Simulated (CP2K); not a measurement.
# One shape, several levels: quartet AlH2O

We compute a comparison of 4 runs (UB3LYP/6-31G*, AM1, PM3, GFN1-xTB) of quartet AlH2O. 

Program for the calculation: CP2K 2026.2.

5 further runs of the same task are left out: 3 that didn't finish, 2 set aside as unsound or not needed.

## (1) The structure to begin with

The species is AlH2O (4 atoms), meant as a quartet with charge 0. As SMILES of the parent species, `[O][AlH2]`. Geometry: relaxed at PBE0-D4/def2-TZVP. That shape belongs to the parent species and isn't relaxed for this state.

Bond lengths: O1–Al2 1.727 Å, Al2–H3 1.578 Å, Al2–H4 1.578 Å. Angles: O1–Al2–H3 115.8°, O1–Al2–H4 115.8°, H3–Al2–H4 128.3°.

## (2) A single-point energy at UB3LYP/6-31G(d) (spherical functions) (run 1)

Input file mol.inp:

```
&FORCE_EVAL
    METHOD Quickstep
    &DFT
        BASIS_SET_FILE_NAME ./6_31gs.basis
        POTENTIAL_FILE_NAME POTENTIAL
        CHARGE 0
        MULTIPLICITY 4
        UKS T
        &QS
            METHOD GAPW
            EPS_DEFAULT 1.0E-10
        &END QS
        &MGRID
            CUTOFF 280
            REL_CUTOFF 50
            NGRIDS 4
        &END MGRID
        ! no periodic images
        &POISSON
            PERIODIC NONE
            POISSON_SOLVER MULTIPOLE
        &END POISSON
        &SCF
            SCF_GUESS ATOMIC
            EPS_SCF 1.0E-06
            MAX_SCF 60
            ADDED_MOS 3
            &DIAGONALIZATION
                ALGORITHM STANDARD
            &END DIAGONALIZATION
            &MIXING
                METHOD DIRECT_P_MIXING
                ALPHA 0.4
            &END MIXING
        &END SCF
        ! functional
        &XC
            &XC_FUNCTIONAL
                &HYB_GGA_XC_B3LYP
                &END HYB_GGA_XC_B3LYP
            &END XC_FUNCTIONAL
            ! exact exchange
            &HF
                FRACTION 0.2
                &SCREENING
                    EPS_SCHWARZ 1.0E-10
                    SCREEN_ON_INITIAL_P F
                &END SCREENING
                &INTERACTION_POTENTIAL
                    POTENTIAL_TYPE COULOMB
                &END INTERACTION_POTENTIAL
                &MEMORY
                    MAX_MEMORY 1050
                &END MEMORY
            &END HF
        &END XC
        &PRINT
            &MOMENTS
                PERIODIC F
                REFERENCE COM
                MAX_MOMENT 1
            &END MOMENTS
            &MO ON
                ENERGIES T
                OCCUPATION_NUMBERS T
                NDIGITS 6
                &EACH
                    QS_SCF 0
                &END EACH
                ADD_LAST NUMERIC
            &END MO
            &LOWDIN ON
            &END LOWDIN
            &HIRSHFELD OFF
            &END HIRSHFELD
        &END PRINT
    &END DFT
    &SUBSYS
        ! box in angstrom
        &CELL
            ABC [angstrom] 9.3 9 9.5
            PERIODIC NONE
        &END CELL
        &COORD
            O      0.062600    -0.856300     1.401400
            Al     0.011300     0.029900    -0.080400
            H     -1.149600    -0.360800    -1.076000
            H      1.131100     1.126800    -0.265300
        &END COORD
        &TOPOLOGY
            &CENTER_COORDINATES
            &END CENTER_COORDINATES
        &END TOPOLOGY
        &KIND O
            BASIS_SET 6-31Gs
            POTENTIAL ALL
            LEBEDEV_GRID 194
            RADIAL_GRID 100
        &END KIND
        &KIND Al
            BASIS_SET 6-31Gs
            POTENTIAL ALL
            LEBEDEV_GRID 194
            RADIAL_GRID 100
        &END KIND
        &KIND H
            BASIS_SET 6-31Gs
            POTENTIAL ALL
            LEBEDEV_GRID 194
            RADIAL_GRID 100
        &END KIND
    &END SUBSYS
&END FORCE_EVAL

&GLOBAL
    PROJECT mol
    RUN_TYPE ENERGY
    PRINT_LEVEL MEDIUM
&END GLOBAL
```

Command:

```sh
$ OMP_NUM_THREADS=1 cp2k.psmp -i mol.inp -o mol.out
```

The log of the run:

```text
CP2K| version string:                                       CP2K version 2026.2
[...]
 GLOBAL| Method name                                                        CP2K
[...]
 GLOBAL| Run type                                                         ENERGY
[...]
 DFT| Spin unrestricted (spin-polarized) Kohn-Sham calculation               UKS
 DFT| Multiplicity                                                             4
[...]
 DFT| Charge                                                                   0
[...]
 FUNCTIONAL| HYB_GGA_XC_B3LYP:
[...]
 QS| Method:                                                                GAPW
[...]
 QS| Density cutoff [a.u.]:                                                140.0
[...]
 QS| Relative density cutoff [a.u.]:                                        25.0
[...]
                             - Atoms:                                          4
[...]
                             - Spherical basis functions:                     36
[...]
 Number of electrons:                                                         13
[...]
     1 P_Mix/Diag. 0.40E+00    2.5     0.31432216      -318.8315508756 -3.19E+02
[...]
    19 DIIS/Diag.  0.20E-06    1.6     0.00000020      -318.6066123103 -1.59E-12
  *** SCF run converged in    19 steps ***
[...]
  Overlap energy of the core charge distribution:               0.00000001871075
  Self energy of the core charge distribution:               -181.67333438957490
  Core Hamiltonian energy:                                   -138.57404349213755
  Hartree energy:                                              50.29112943010688
  Exchange-correlation energy:                                 -7.17789244341834
  Hartree-Fock Exchange energy:                                -5.38841439224548
[...]
  Ideal and single determinant S**2 :                    3.750000       3.760387
[...]
                     Mulliken Population Analysis
 #  Atom  Element  Kind  Atomic population (alpha,beta) Net charge  Spin moment
       1     O        1         4.786938     3.361450    -0.148388     1.425489
       2     Al       2         6.990446     5.971410     0.038143     1.019036
       3     H        3         0.611331     0.333803     0.054866     0.277528
       4     H        3         0.611284     0.333337     0.055378     0.277947
 # Total charge and spin       13.000000    10.000000     0.000000     3.000000
[...]
  Dipole moment [Debye]
    X= -0.6409900E-02 Y=  0.1967425E+00 Z= -0.3314490E+00  Total=      0.3854960
 ENERGY| Total FORCE_EVAL ( QS ) energy [hartree]           -318.606612310268645
[...]
```

It took 32 s on 1 thread of Arm Neoverse V2, shared host; peak memory 0.58 GiB.

## (3) The energy at AM1 (run 2)

Input file calc.inp:

```
&GLOBAL
  PROJECT calc
  RUN_TYPE ENERGY
  PRINT_LEVEL MEDIUM
&END GLOBAL

&FORCE_EVAL
  METHOD QS
  &DFT
    CHARGE 0
    MULTIPLICITY 4
    UNRESTRICTED_KOHN_SHAM T
    &QS
      METHOD AM1
      EPS_DEFAULT 1.0E-10
      &SE
        &COULOMB
          CUTOFF [angstrom] 50
          RC_RANGE [angstrom] 0
        &END COULOMB
        &EXCHANGE
          CUTOFF [angstrom] 50
          RC_RANGE [angstrom] 0
        &END EXCHANGE
      &END SE
    &END QS
    &POISSON
      PERIODIC NONE
      POISSON_SOLVER ANALYTIC
    &END POISSON
    &SCF
      SCF_GUESS ATOMIC
      EPS_SCF 1.0E-06
      MAX_SCF 40
      &OT ON
        MINIMIZER CG
        PRECONDITIONER FULL_SINGLE_INVERSE
      &END OT
      &OUTER_SCF
        EPS_SCF 1.0E-06
        MAX_SCF 10
      &END OUTER_SCF
    &END SCF
    &PRINT
      &MOMENTS
        PERIODIC F
        REFERENCE COM
        MAX_MOMENT 1
      &END MOMENTS
      &MO_CUBES
        NLUMO 3
        NHOMO -1
        WRITE_CUBE F
      &END MO_CUBES
      &HIRSHFELD OFF
      &END HIRSHFELD
    &END PRINT
  &END DFT
  &SUBSYS
    &CELL
      ABC [angstrom] 12.3 12 12.5
      PERIODIC NONE
    &END CELL
    &COORD
      UNIT bohr
      O      0.1182969    -1.6181725     2.6482622
      Al     0.0213539     0.0565028    -0.1519340
      H     -2.1724292    -0.6818132    -2.0333453
      H      2.1374692     2.1293434    -0.5013443
    &END COORD
    &TOPOLOGY
      &CENTER_COORDINATES
      &END CENTER_COORDINATES
    &END TOPOLOGY
  &END SUBSYS
&END FORCE_EVAL
```

Command:

```sh
$ OMP_NUM_THREADS=1 cp2k.psmp -i calc.inp > calc.out 2>&1
```

The log of the run:

```text
CP2K| version string:                                       CP2K version 2026.2
[...]
 GLOBAL| Method name                                                        CP2K
[...]
 GLOBAL| Run type                                                         ENERGY
[...]
                             - Atoms:                                          4
[...]
                             - Spherical basis functions:                     10
[...]
 Number of electrons:                                                          7
[...]
     1 OT CG       0.80E-01    0.0     0.27376495       -13.4628127493 -1.35E+01
[...]
    27 OT CG       0.61E+00    0.0     0.00000057       -14.3955246643 -5.16E-11
  *** SCF run converged in    27 steps ***
  Core-core repulsion energy [eV]:                            228.07517070291971
  Core Hamiltonian energy [eV]:                              -608.65868240927909
  Two-electron integral energy [eV]:                          -22.27727150195622
  Electronic energy [eV]:                                    -619.79731816025719
  Total energy [eV]:                                         -391.72214745733748
  Atomic reference energy [eV]:                               395.86163661279369
  Heat of formation [kcal/mol]:                                95.45889523221483
[...]
 SE_DIPOLE| Moment [Debye]         -0.02829244       0.50358871      -0.84372435
 SE_DIPOLE| Derivative [a.u.]       0.00000000       0.00000000       0.00000000
 *** WARNING in qs_scf_post_se.F:140 :: Printing of MO cube files not ***
 *** implemented for Semi-Empirical method.                           ***
 ENERGY| Total FORCE_EVAL ( QS ) energy [hartree]            -14.395524664320083
[...]
```

Wall time 1.2 s (1 thread of Arm Neoverse V2, shared host).

Run 3 isn't shown in full; the table further down has it.

## (4) The energy at GFN1-xTB (run 4)

Input file mol.inp:

```
&GLOBAL
 PROJECT mol
 RUN_TYPE ENERGY
 PRINT_LEVEL MEDIUM
&END GLOBAL

&FORCE_EVAL
 METHOD QS
 &DFT
  CHARGE 0
  MULTIPLICITY 4
  UKS T
  &QS
   METHOD XTB
   EPS_DEFAULT 1.0E-10
   &XTB
    GFN_TYPE 1
    CHECK_ATOMIC_CHARGES F
   &END XTB
  &END QS
  # cluster boundary conditions
  &POISSON
   PERIODIC NONE
   POISSON_SOLVER ANALYTIC
  &END POISSON
  # self-consistent field
  &SCF
   SCF_GUESS ATOMIC
   EPS_SCF 1.0E-07
   MAX_SCF 150
   &DIAGONALIZATION
    ALGORITHM STANDARD
   &END DIAGONALIZATION
   &MIXING
    METHOD BROYDEN_MIXING
    ALPHA 0.4
    NBUFFER 8
   &END MIXING
  &END SCF
  &PRINT
   &MOMENTS
    PERIODIC F
    REFERENCE COM
    MAX_MOMENT 1
   &END MOMENTS
   &MO ON
    ENERGIES T
    OCCUPATION_NUMBERS T
    NDIGITS 6
    &EACH
     QS_SCF 0
    &END EACH
    ADD_LAST NUMERIC
   &END MO
   &HIRSHFELD OFF
   &END HIRSHFELD
  &END PRINT
 &END DFT
 &SUBSYS
  # vacuum box
  &CELL
   ABC [angstrom] 14.3 14 14.5
   PERIODIC NONE
  &END CELL
  &COORD
   UNIT bohr
   O      0.1182969    -1.6181725     2.6482622
   Al     0.0213539     0.0565028    -0.1519340
   H     -2.1724292    -0.6818132    -2.0333453
   H      2.1374692     2.1293434    -0.5013443
  &END COORD
  &TOPOLOGY
   &CENTER_COORDINATES
   &END CENTER_COORDINATES
  &END TOPOLOGY
 &END SUBSYS
&END FORCE_EVAL
```

Command:

```sh
$ OMP_NUM_THREADS=1 cp2k.psmp -i mol.inp > mol.out 2>&1
```

The log of the run:

```text
CP2K| version string:                                       CP2K version 2026.2
[...]
 GLOBAL| Method name                                                        CP2K
[...]
 GLOBAL| Run type                                                         ENERGY
[...]
                             - Atoms:                                          4
[...]
                             - Spherical basis functions:                     17
[...]
 Number of electrons:                                                          7
[...]
     1 NoMix/Diag. 0.40E+00    0.0     0.98178212        -6.3452786209 -6.35E+00
[...]
    24 Broy./Diag. 0.40E+00    0.0     0.00000003        -6.7451625773 -2.28E-07
  *** SCF run converged in    24 steps ***
[...]
 TB_DIPOLE| Moment [Debye]         -0.10898058       1.88152789      -3.14603387
 TB_DIPOLE| Derivative [a.u.]       0.00000000       0.00000000       0.00000000
[...]
 ENERGY| Total FORCE_EVAL ( QS ) energy [hartree]             -6.745162577318766
[...]
```

Run time: 0.28 s. Hardware: 1 thread of Arm Neoverse V2, shared host.

## (5) Overview of the runs

| run | level | scheme | iteration cap | energy (Eh) | dipole moment (D) | HOMO energy (eV) | wall time |
| --- | --- | --- | --- | --- | --- | --- | --- |
| 1 | UB3LYP/6-31G* (spherical functions) | GAPW | 60 | -318.606612 | 0.39 | -3.47 | 32 s |
| 2 | AM1 | – | 40 | -14.395525 | 0.98 | – | 1.2 s |
| 3 | PM3 | – | 80 | -13.563540 | 2.98 | -9.00 | 0.24 s |
| 4 | GFN1-xTB | – | 150 | -6.745163 | 3.67 | -6.42 | 0.28 s |

## (6) Outcome

| quantity | value |
| --- | --- |
| run 4: total energy | -6.74516 Eh |
| run 4: dipole moment (from atomic charges alone) | 3.67 D |
| run 4: HOMO energy (highest over α and β) | -6.42 eV |
| run 4: dispersion energy | -1.31 kJ/mol |

What this shows: The dipole moment (its size) runs from 0.39 D (UB3LYP/6-31G*) to 3.67 D (GFN1-xTB). The two ends differ in method and basis and Hamiltonian. Some of these are taken from atomic charges alone. Force-field and semi-empirical energies have zeros of their own, so their totals don't compare. All runs together took 34 s, the longest 32 s.
